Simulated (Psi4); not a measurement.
# CH6N+ (methanamine, conjugate acid): an attempt with Psi4

Wanted: the energy of CH6N+ (methanamine, conjugate acid).

The results are computed with Psi4 1.11.

## (1) Starting point

CH6N+: 8 atoms, total charge +1, spin state singlet. As SMILES, `C[NH3+]`. The start is not the relaxed shape.

Bond lengths: C1–H3 1.087 Å, C1–H4 1.088 Å, C1–H5 1.087 Å, N2–H6 1.023 Å, N2–H7 1.023 Å, N2–H8 1.023 Å. Angles: H3–C1–H4 110.4°, H3–C1–H5 110.4°, H4–C1–H5 110.4°, H6–N2–H7 107.4°, H6–N2–H8 107.4°, H7–N2–H8 107.4°.

## (2) The input as written

The input, ch6n.in:

```
memory 1600 MB

molecule geom {
  1 1
  C     -0.313869     0.408532    -0.925007
  N      0.218700    -0.284600     0.644500
  H     -0.129769    -0.325268    -1.706207
  H     -1.375569     0.634932    -0.859407
  H      0.256831     1.314832    -1.113107
  H      0.065500     0.371300     1.413900
  H      1.214900    -0.515300     0.632300
  H     -0.291800    -1.142300     0.866700
  symmetry c1
}

set basis 6-31G*
set reference rks
set puream true
set scf_type pk
set dft_radial_points 99
set dft_spherical_points 590
set num_frozen_docc 2

E, wfn = energy("ccsd(t)", return_wfn=True)
```

The run is started by

```console
psi4 ch6n.in ch6n.out -n 1
```

ch6n.out:

```text
Psi4 1.11 release

psi4.driver.p4util.exceptions.MissingMethodError: Method=ccsd(t) is not available for any derivative level under conditions CC_TYPE=CONV, REFERENCE=RKS, FREEZE_CORE=FALSE, QC_MODULE=(auto). See Or did you mean? ccsd(at) a-ccsd(t) ccsd(t)_l bccd(t) qcisd(t)

Printing out the relevant lines from the Psithon --> Python processed input file:
    core.set_global_option("PUREAM", "true")
    core.set_global_option("SCF_TYPE", "pk")
    core.set_global_option("DFT_RADIAL_POINTS", 99)
    core.set_global_option("DFT_SPHERICAL_POINTS", 590)
    core.set_global_option("NUM_FROZEN_DOCC", 2)
--> E, wfn = energy("ccsd(t)", return_wfn=True)

!----------------------------------------------------------------------------------!
!                                                                                  !
!  Method=ccsd(t) is not available for any derivative level under conditions       !
!     CC_TYPE=CONV, REFERENCE=RKS, FREEZE_CORE=FALSE, QC_MODULE=(auto). See        !
! Or   !
!     did you mean? ccsd(at) a-ccsd(t) ccsd(t)_l bccd(t) qcisd(t)                  !
!                                                                                  !
!----------------------------------------------------------------------------------!

    Psi4 run time: 0:00:00.10
```

Wall time 1.1 s (1 thread of AMD EPYC 7R43 (Zen 3), shared host); peak memory 0.13 GiB.

## (3) Reading the log

The input was rejected.

The telling line is `Method=ccsd(t) is not available for any derivative level under conditions`. The program turns down these settings as typed.
